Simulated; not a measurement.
Born–Oppenheimer molecular dynamics of ClH4NSi (7 atoms, charge 0, multiplicity 1). It goes on from the last frame of an earlier run, with new velocities.

The calculation used an electronic-structure code, RKS CAM-B3LYP-D4/STO-3G.

- ensemble: NVT, Langevin thermostat
- time step: 1 fs
- steps asked: 150
- set temperature: 50 K
- friction: 0.05 /fs
- seed: 527730

Frames 5 fs apart, positions in Å, forces in eV/Å.

Velocities at 60 fs (Å/ps):

```
Si -0.32 -0.81 0.59
N -1.36 -0.48 -2.32
H -0.44 4.53 -2.85
H 8.04 9.35 1.88
H -5.68 -2.00 10.91
H 1.40 9.87 -3.04
Cl -0.95 -0.20 -0.29
```

```xyz
7
Properties=species:S:1:pos:R:3:forces:R:3 time_fs=60 energy_less_start_eV=-0.541 T=36
Si -0.158 0.074 -0.289 -0.07 1.32 0.48
N -0.342 0.545 1.355 0.46 -0.39 0.26
H -1.292 0.735 1.728 0.19 -0.17 -0.05
H 0.246 0.057 2.076 -0.53 0.40 -0.46
H 1.218 0.196 -0.660 0.25 -0.18 -0.02
H -1.004 0.899 -1.099 -0.07 0.23 -0.05
Cl -0.794 -1.838 -0.726 -0.22 -1.21 -0.17
7
Properties=species:S:1:pos:R:3:forces:R:3 time_fs=65 energy_less_start_eV=-0.564 T=71
Si -0.166 0.082 -0.286 -0.04 1.35 -0.39
N -0.348 0.534 1.344 -0.36 0.24 -0.20
H -1.284 0.746 1.724 -0.03 -0.05 0.01
H 0.236 0.096 2.060 0.30 -0.20 0.39
H 1.236 0.165 -0.610 -0.05 -0.15 -0.06
H -0.999 0.947 -1.124 0.38 -0.33 0.40
Cl -0.798 -1.845 -0.728 -0.21 -0.87 -0.14
7
Properties=species:S:1:pos:R:3:forces:R:3 time_fs=70 energy_less_start_eV=-0.574 T=54
Si -0.173 0.097 -0.285 1.11 -0.11 0.07
N -0.356 0.515 1.342 -0.32 0.26 0.41
H -1.282 0.766 1.730 0.24 -0.14 -0.01
H 0.258 0.101 2.058 -0.08 0.02 0.05
H 1.254 0.125 -0.581 -0.46 -0.02 -0.05
H -0.960 0.950 -1.096 -0.34 0.40 -0.36
Cl -0.802 -1.854 -0.730 -0.15 -0.41 -0.11
7
Properties=species:S:1:pos:R:3:forces:R:3 time_fs=75 energy_less_start_eV=-0.571 T=62
Si -0.168 0.108 -0.281 -0.92 -0.03 -0.17
N -0.371 0.492 1.348 0.45 0.11 0.15
H -1.275 0.756 1.739 -0.46 0.08 0.19
H 0.258 0.111 2.067 0.00 -0.04 0.08
H 1.206 0.116 -0.592 0.84 0.06 -0.25
H -0.976 1.002 -1.083 0.14 -0.19 0.07
Cl -0.805 -1.863 -0.730 -0.05 0.01 -0.07
7
Properties=species:S:1:pos:R:3:forces:R:3 time_fs=80 energy_less_start_eV=-0.562 T=30
Si -0.167 0.116 -0.279 0.87 -0.70 -0.04
N -0.382 0.474 1.356 -0.15 0.35 0.61
H -1.293 0.755 1.758 0.19 -0.12 -0.24
H 0.241 0.114 2.091 0.06 -0.08 -0.04
H 1.261 0.152 -0.624 -0.74 -0.01 0.17
H -0.978 0.997 -1.041 -0.30 0.27 -0.40
Cl -0.806 -1.871 -0.731 0.08 0.29 -0.05
7
Properties=species:S:1:pos:R:3:forces:R:3 time_fs=85 energy_less_start_eV=-0.565 T=44
Si -0.168 0.121 -0.280 -0.76 -0.13 0.06
N -0.390 0.467 1.371 0.22 0.19 -0.46
H -1.301 0.774 1.739 0.12 -0.17 0.16
H 0.241 0.065 2.078 -0.20 0.03 0.21
H 1.223 0.186 -0.615 0.19 -0.06 -0.09
H -1.008 1.023 -1.055 0.26 -0.33 0.13
Cl -0.804 -1.876 -0.735 0.18 0.48 -0.02
7
Properties=species:S:1:pos:R:3:forces:R:3 time_fs=90 energy_less_start_eV=-0.577 T=50
Si -0.179 0.123 -0.284 -0.02 -0.56 0.42
N -0.386 0.460 1.375 0.24 0.11 -0.04
H -1.303 0.732 1.756 -0.05 -0.09 0.01
H 0.207 0.019 2.099 -0.14 0.07 -0.18
H 1.223 0.207 -0.620 -0.15 -0.09 -0.05
H -1.020 1.003 -1.042 -0.07 0.05 -0.14
Cl -0.798 -1.881 -0.739 0.18 0.51 -0.02
7
Properties=species:S:1:pos:R:3:forces:R:3 time_fs=95 energy_less_start_eV=-0.576 T=92
Si -0.192 0.118 -0.286 -0.04 -0.51 0.11
N -0.373 0.456 1.377 -0.55 0.32 0.43
H -1.309 0.671 1.782 0.31 -0.07 -0.44
H 0.174 -0.031 2.102 0.29 -0.11 -0.17
H 1.204 0.206 -0.661 -0.22 -0.04 0.04
H -1.062 0.983 -1.045 0.07 -0.03 0.03
Cl -0.792 -1.888 -0.745 0.14 0.44 0.01
7
Properties=species:S:1:pos:R:3:forces:R:3 time_fs=100 energy_less_start_eV=-0.578 T=67
Si -0.204 0.114 -0.288 -0.74 -0.38 -0.16
N -0.361 0.457 1.383 0.37 -0.01 -0.37
H -1.309 0.628 1.749 -0.09 -0.09 0.22
H 0.206 -0.108 2.040 -0.21 0.13 0.09
H 1.151 0.172 -0.715 0.48 0.11 -0.02
H -1.078 0.982 -1.051 0.14 -0.14 0.17
Cl -0.788 -1.893 -0.750 0.04 0.38 0.06
7
Properties=species:S:1:pos:R:3:forces:R:3 time_fs=105 energy_less_start_eV=-0.559 T=66
Si -0.216 0.112 -0.293 1.02 -0.83 0.22
N -0.343 0.468 1.387 0.38 -0.10 -0.58
H -1.307 0.583 1.737 -0.07 -0.11 0.38
H 0.227 -0.131 2.018 -0.34 0.19 0.08
H 1.171 0.139 -0.734 -0.36 0.19 0.23
H -1.057 0.969 -1.034 -0.52 0.47 -0.38
Cl -0.780 -1.889 -0.752 -0.12 0.19 0.04
7
Properties=species:S:1:pos:R:3:forces:R:3 time_fs=110 energy_less_start_eV=-0.567 T=42
Si -0.218 0.106 -0.302 -0.48 0.11 0.19
N -0.321 0.487 1.383 -0.67 -0.10 0.13
H -1.291 0.538 1.777 0.34 0.09 -0.27
H 0.209 -0.129 2.031 0.21 0.00 -0.11
H 1.152 0.135 -0.688 0.41 0.23 -0.19
H -1.103 0.995 -1.050 0.35 -0.34 0.25
Cl -0.777 -1.884 -0.754 -0.18 0.00 0.00
7
Properties=species:S:1:pos:R:3:forces:R:3 time_fs=115 energy_less_start_eV=-0.575 T=41
Si -0.224 0.103 -0.306 0.07 0.19 0.55
N -0.307 0.500 1.385 0.15 -0.32 -0.38
H -1.262 0.511 1.778 -0.40 0.09 0.13
H 0.247 -0.135 1.995 0.13 0.06 0.04
H 1.154 0.187 -0.684 0.17 0.07 -0.21
H -1.108 0.986 -1.018 0.00 -0.05 -0.10
Cl -0.779 -1.883 -0.757 -0.13 -0.04 -0.01
```

Of the whole run (150 fs, mean temperature of the second half 52 K): A run of 0.15 ps of so small a system gives no equilibrium averages. Limits of this set-up: minimal basis.

Time of the run: 2.8 min on 1 thread of Arm Neoverse V1, with other jobs on the host, peak memory 0.086 GiB.
